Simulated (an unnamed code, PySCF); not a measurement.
Species: C$_{3}$H$_{6}$O, charge 0, multiplicity 1. SMILES: [C@H]1(OC1)C
Coordinates optimised at B3LYP-D3(BJ)/def2-TZVP (unnamed code):
```
C
H 1 1.0883
O 1 1.4326 2 113.21
C 3 1.4309 1 61.46 2 108.79
H 4 1.0859 3 115.26 1 -111.45
H 4 1.0864 5 115.42 3 138.05
C 1 1.5007 2 115.53 3 -138.24
H 7 1.0905 1 110.63 2 -179.55
H 7 1.0919 8 108.34 1 121.39
H 7 1.0926 8 108.70 9 117.14
```

HF/STO-3G beside other levels, property by property. Terms: UHF or UKS for open shells; valence correlation only; atomisation electronic, to ground-state atoms; dispersion terms only where a functional's name holds one; non-relativistic; spin-orbit terms left out; 6-31G* and kin with 6d, 5d where marked. CBS marks a two-point X^-3 extrapolation of the correlation energy; Hartree-Fock from the larger set. [CCSD(T)-MP2]/basis is that difference in the basis named. Ab initio and DFT rows: single points at B3LYP-D3(BJ) geometries (unnamed code), with unscaled harmonic terms from B3LYP/6-31G* at its own minima, enthalpies of formation by atomisation with measured atoms.

Coupled cluster (unnamed code) is a level with limits of its own, used here on species with T1 under 0.025 (0.045 for open shells) and stable references: (a) RI-MP2/CBS(aug-cc-pVTZ,aug-cc-pVQZ)+[CCSD(T)-MP2]/aug-cc-pVTZ; (b) RI-MP2/CBS(cc-pVTZ,cc-pVQZ)+[CCSD(T)-MP2]/cc-pVTZ.

```csv
property,HF/STO-3G (unnamed code),BP86/def2-SVP (PySCF),MP2/6-31G* (unnamed code),M06-2X/def2-TZVPD (PySCF),to compare with
"C-C bond dissociation enthalpy at 298 K, to [CH3] (CH3) + [CH]1CO1 (kcal/mol)",92.8,93.7,99.0,97.3,97.3 coupled cluster (b)
enthalpy of formation at 298 K (kcal/mol),103.3,-57.7,43.9,-23.2,-21.3 coupled cluster (a)
atomisation energy (kcal/mol),824.8,985.8,884.3,951.3,949.4 coupled cluster (a)
"proton affinity at O (heteroatom site), enthalpy at 298 K, to C[C@H]1C[OH+]1 (kcal/mol)",229.6,190.7,187.9,187.5,190.8 coupled cluster (b)
```

As the rows show:
- C-C bond dissociation enthalpy at 298 K, to [CH3] (CH3) + [CH]1CO1: HF/STO-3G lies 4.5 kcal/mol below coupled cluster.
- enthalpy of formation at 298 K: HF/STO-3G lies 124.6 kcal/mol above coupled cluster.
- atomisation energy: HF/STO-3G lies 124.6 kcal/mol below coupled cluster.
- proton affinity at O (heteroatom site), enthalpy at 298 K, to C[C@H]1C[OH+]1: HF/STO-3G lies 38.8 kcal/mol above coupled cluster.

The properties are those with a value to compare with, at most eight drawn at random. No case is left out for the size of its miss. Left out are saddle points of the reference geometry, anions that the best level run finds unbound, excited spin states, species near biochemistry, cases with under five habitual levels, runs that failed or whose electronic state is in doubt, and table entries that another table contradicts.
